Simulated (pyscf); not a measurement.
Atom transfer: F–Si(F)(F)–O–Si(F)(F)–F + F–C•(F)–F → F–Si•(F)–O–Si(F)(F)–F + F–C(F)(F)–F

Gas phase, doublet surface, charge 0. Bonds broken: Si2–F3. Bonds formed: F3–C11. Optimised with ωB97X-D3(BJ)/def2-SVP in PySCF.

Transition state (Å):

```xyz
13

F     -1.3201    -3.0230     0.9041
Si    -1.1023    -1.4196     0.9320
F     -0.1342    -0.0910     1.8519
F     -2.5572    -0.7755     1.2220
O     -0.7035    -0.9878    -0.6191
Si    -0.8491     0.2868    -1.6016
F      0.3214     0.2903    -2.6843
F     -2.2471     0.2913    -2.3686
F     -0.7492     1.6437    -0.7525
F     -0.8871     2.2035     2.0576
C      0.2197     1.5497     2.2310
F      0.6087     1.5394     3.4722
F      1.1629     1.9156     1.4154
```

One imaginary mode, 914i cm⁻¹; descent along it reached the two sides named.

```tsv
bond	change	reactant side (Å)	saddle	product side
Si2–F3	breaks	1.595	1.884	3.1
F3–C11	forms	3.1	1.721	1.338
```

Electronic energies relative to the separated reactants (kJ/mol):

```tsv
level	barrier	reaction energy	reverse barrier
ωB97X-D3(BJ)/def2-TZVP	282.5	+141.1	141.5
PBE/def2-TZVP	211.1	+124.2	86.9
r²SCAN/def2-TZVP	236.8	+140.1	96.6
B3LYP-D3(BJ)/def2-TZVP	250.6	+144.0	106.6
PBE0-D3(BJ)/def2-TZVP	251.5	+129.9	121.6
M06-2X/def2-TZVP	275.5	+136.1	139.4
ωB97M-D3(BJ)/def2-TZVP	271.8	+140.9	130.9
HF/def2-TZVP	416.1	+159.5	256.6
```

With ωB97M-D3(BJ)/def2-TZVP energies and thermal terms (ideal gas, 1 atm, RRHO with modes under 100 cm⁻¹ raised to 100, one conformer, R ln 2 for chiral ones without a mode under 150 cm⁻¹), in kJ/mol:

```
T (K)    ΔH‡    ΔG‡      ΔH      ΔG
-----  -----  -----  ------  ------
298    271.6  320.5  +142.6  +145.1
600    275.1  368.6  +141.9  +148.0
900    278.1  414.7  +141.7  +151.0
1200   280.9  459.8  +141.5  +154.2
```

One saddle was located; it need not be the lowest between these sides. The angle at the transferred F is 152°.
